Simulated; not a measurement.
Debugging a ranking of conformers of C4H6O, SMILES C#CCCO (Python API).

The script, `conformers_c4h6o.py`:
```python
'''Rank force-field conformers of C4H6O by single points.'''

import dft as az
from rdkit import Chem
from rdkit.Chem import AllChem


def main() -> None:
    rd = Chem.AddHs(Chem.MolFromSmiles('C#CCCO'))
    ids = list(AllChem.EmbedMultipleConfs(rd, numConfs=20, randomSeed=933, pruneRmsThresh=0.4))
    field = [energy for _, energy in AllChem.MMFFOptimizeMoleculeConfs(rd)]
    distinct = {round(e, 2): i for i, e in zip(ids, field)}
    chosen = sorted(distinct.items())[:5]
    found = []
    for force_field, index in chosen:
        system = az.Crystal.molecule()
        for atom, xyz in zip(rd.GetAtoms(), rd.GetConformer(index).GetPositions()):
            system = system.atom(atom.GetSymbol(), xyz.round(5).tolist())
        base = (
            system.calculation()
            .basis(gaussian='cc-pVDZ')
            .functional('hf')
            .stress()
        )
        found.append(base.run(threads=1).report['free_energy_ev'])
    print('conformer   MMFF (kcal/mol)   this level (eV)')
    for (force_field, index), e in zip(chosen, found):
        print(f'{index:9d} {force_field - chosen[0][0]:17.2f} {(e - min(found)):17.3f}')


if __name__ == '__main__':
    main()
```

`python conformers_c4h6o.py` gives:
```text
Traceback (most recent call last):
  File "conformers_c4h6o.py", line 32, in <module>
    main()
    ~~~~^^
  File "conformers_c4h6o.py", line 25, in main
    found.append(base.run(threads=1).report['free_energy_ev'])
                 ~~~~~~~~^^^^^^^^^^^
  ...
dft.RefusalError: invalid value for `basis.gaussian`: such a run doesn't read output.stress; remove what it names
```
(Library frames cut from the traceback.)

What is wrong, and how is it mended?

The fault: a molecule has no stress. The change:

```diff
--- before
+++ after
@@ -22,3 +22,2 @@
             .functional('hf')
-            .stress()
         )
```

After the fix:

Running `python conformers_c4h6o.py` prints:
```text
conformer   MMFF (kcal/mol)   this level (eV)
        1              0.00             0.080
        2              0.10             0.000
        0              0.42             0.083
```

The conformers keep their force-field geometries. Timing: 3.6 s on 1 thread of Arm Neoverse V1 (shared host), peak memory 0.29 GiB.
